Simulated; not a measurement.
**H2MgS: energy of protonation at one site from a Python script**

A script is to give the energy of protonation at one site; the system is H2MgS. SMILES: [MgH][SH].

All numbers are computed with an electronic-structure code, driven from Python. Level of theory: B3LYP/def2-SVP.

## (1) Starting point

Bond lengths: Mg1–S2 2.489 Å, Mg1–H3 1.705 Å, S2–H4 1.465 Å. Angles: Mg1–S2–H4 91.4°, S2–Mg1–H3 176.8°.

The script holds or builds the structure itself.

## (2) The script

pa_h2mgs.py reads:

```python
# -*- coding: utf-8 -*-
import dft as az
from ase import Atoms
import numpy as np

BASIS = "def2-SVP"
FUNCTIONAL = "b3lyp"
CHARGE = 1
FORCE_TOL = 0.01


def main():
    atoms = Atoms(["Mg", "S", "H", "H"], positions=[
        (0.0, -0.8623, 0.299),
        (-0.6277, 1.0588, -1.1543),
        (0.3377, -2.1835, 1.322),
        (0.3455, 1.9267, -0.487),
    ])
    h2mgs = az.Crystal.molecule_from_ase(atoms)

    calc = (
        h2mgs.calculation()
        .basis(gaussian=BASIS)
        .functional(FUNCTIONAL)
    )
    symbols = [site.symbol for site in h2mgs.cartesian_sites]
    start = np.array([site.position_ang for site in h2mgs.cartesian_sites], dtype=float)
    report = calc.relax(force_tolerance=0.01, max_steps=100).run(threads=1).report
    end = np.array(report["positions_ang"])

    away = sum((end[1] - end[j]) / np.linalg.norm(end[1] - end[j]) for j in [0, 3]) + np.array([0.15, 0.1, -0.2])
    proton = end[1] + 1.4 * away / np.linalg.norm(away)
    acid = az.Crystal.molecule()
    for symbol, place in zip(symbols, end):
        acid = acid.atom(symbol, place.tolist())
    acid = acid.atom("H", proton.tolist())
    protonated = (
        acid.calculation()
        .basis(gaussian=BASIS)
        .functional(FUNCTIONAL)
        .charge(CHARGE)
        .relax(force_tolerance=FORCE_TOL, max_steps=80)
    )
    after = protonated.run(threads=1).report
    xyz = np.array(after["positions_ang"])
    reach = np.linalg.norm(xyz[:-1] - xyz[-1], axis=1)
    print(f"base {report['free_energy_ev']:.5f} eV, protonated {after['free_energy_ev']:.5f} eV")
    print(f"the proton ends {reach.min():.3f} A from {symbols[reach.argmin()]}{reach.argmin()}")
    print(f"electronic proton affinity {23.060548 * (report['free_energy_ev'] - after['free_energy_ev']):.1f} kcal/mol")


if __name__ == "__main__":
    main()
```

## (3) The input behind the calls

The engine receives this input (first run):

```yaml
crystal:
  periodic: [false, false, false]
  atoms:
    - { symbol: Mg, position_ang: [0.0, -0.8623, 0.299] }
    - { symbol: S, position_ang: [-0.6277, 1.0588, -1.1543] }
    - { symbol: H, position_ang: [0.3377, -2.1835, 1.322] }
    - { symbol: H, position_ang: [0.3455, 1.9267, -0.487] }
basis:
  gaussian:
    orbitals: def2-SVP
hamiltonian:
  xc: b3lyp
relax:
  f_tol: 0.01
  max_steps: 100
```

## (4) Running it

Started as:

```
$ python pa_h2mgs.py
```

The log of the run:

```text
base -16308.89027 eV, protonated -16317.50518 eV
the proton ends 1.359 A from S1
electronic proton affinity 198.7 kcal/mol
```

Run time: 14 s. Hardware: 1 thread of Intel Xeon 6975P-C (Granite Rapids), shared host; peak memory 0.19 GiB.

## (5) Inputs of later runs

The engine's inputs for the other runs:

Run 2, against run 1:

```diff
@@ -4,4 +4,5 @@
-    - { symbol: Mg, position_ang: [0.0, -0.8623, 0.299] }
-    - { symbol: S, position_ang: [-0.6277, 1.0588, -1.1543] }
-    - { symbol: H, position_ang: [0.3377, -2.1835, 1.322] }
-    - { symbol: H, position_ang: [0.3455, 1.9267, -0.487] }
+    - { symbol: Mg, position_ang: [-0.02994879298264698, -0.7894323812902824, 0.28253237511717905] }
+    - { symbol: S, position_ang: [-0.5699611060600437, 1.0063544231695494, -1.0878494809439716] }
+    - { symbol: H, position_ang: [0.3397061037033924, -2.1112612410200424, 1.2651547034905175] }
+    - { symbol: H, position_ang: [0.31570379533929804, 1.8340391991407758, -0.48013759766372466] }
+    - { symbol: H, position_ang: [-1.2734378744329629, 1.2576673320420013, -2.2718943526416875] }
@@ -12,0 +14 @@
+total_charge: 1.0
@@ -15 +17 @@
-  max_steps: 100
+  max_steps: 80
```

## (6) What the script built

Run 2 starts from these 5 atoms:

```xyz
5

Mg   -0.030   -0.789    0.283
S    -0.570    1.006   -1.088
H     0.340   -2.111    1.265
H     0.316    1.834   -0.480
H    -1.273    1.258   -2.272
```

## (7) Run by run

The 2 runs, in the order started:

```
run            system  relax.max_steps  energy (eV)  SCF cycles in all  CPU time (s)
  1             H2MgS              100  -16308.8903                 48             4
  2  H3MgS, charge +1               80  -16317.5052                 75             9
```

Totals carry meaning only in balanced differences at one level of theory.

## (8) How the relaxation of run 1 went

Step by step:

| step | E - E(step 1) (eV) | largest force component (eV/Å) |
| --- | --- | --- |
| 1 | 0.0000 | 1.6929 |
| 2 | -0.2225 | 0.6219 |
| 3 | -0.2382 | 0.0342 |
| 4 | -0.2383 | 0.0027 |

Step 1 is the start.

Before: Bond lengths: Mg1–S2 2.489 Å, Mg1–H3 1.705 Å, S2–H4 1.465 Å. Angles: Mg1–S2–H4 91.4°, S2–Mg1–H3 176.8°.

After: Bond lengths: Mg1–S2 2.323 Å, Mg1–H3 1.688 Å, S2–H4 1.356 Å. Angles: Mg1–S2–H4 93.2°, S2–Mg1–H3 178.9°.

## (9) Path of the relaxation of run 2

Step by step:

```
step  energy from step 1 (eV)  largest force component (eV/Å)
   1                   0.0000                          1.6285
   2                  -0.4909                          0.8413
   3                  -0.7635                          1.4487
   4                  -0.9704                          0.9256
   5                  -1.0634                          0.1602
   6                  -1.0792                          0.0334
   7                  -1.0783                          0.0796
   8                  -1.0799                          0.0043
```

Step 1 is the start. Step 7 was tried and not accepted.

Before: Bond lengths: Mg1–S2 2.323 Å, Mg1–H3 1.688 Å, S2–H4 1.356 Å, S2–H5 1.400 Å. Angles: Mg1–S2–H4 93.2°, Mg1–S2–H5 139.0°, H4–S2–H5 126.7°, S2–Mg1–H3 178.9°.

After: Bond lengths: Mg1–S2 2.601 Å, Mg1–H3 1.657 Å, S2–H4 1.359 Å, S2–H5 1.359 Å. Angles: Mg1–S2–H4 99.8°, Mg1–S2–H5 99.8°, H4–S2–H5 94.2°, S2–Mg1–H3 179.5°.

## (10) What came out

```
                             quantity           value
           electronic proton affinity  198.7 kcal/mol
                        runs compared               2
     moves of the relaxation of run 1               3
               energy gained in run 1        0.238 eV
last largest force component of run 1     0.0027 eV/Å
     moves of the relaxation of run 2               6
               energy gained in run 2        1.080 eV
last largest force component of run 2     0.0043 eV/Å
```

Run 1: The relaxation took 3 moves; the largest shift is 0.102 Å, of atom 2 (S). Run 2: The relaxation took 6 moves; the largest shift is 0.556 Å, of atom 2 (S). Notes:
- The proton is put on one chosen atom, which needn't be the most basic site, so the molecule's proton affinity can be higher; the ends are stationary points, not checked by frequencies, and zero-point and thermal terms count only where printed.
- b3lyp holds the VWN-RPA fit, as in Gaussian; the form of ORCA and Turbomole is b3lyp5.
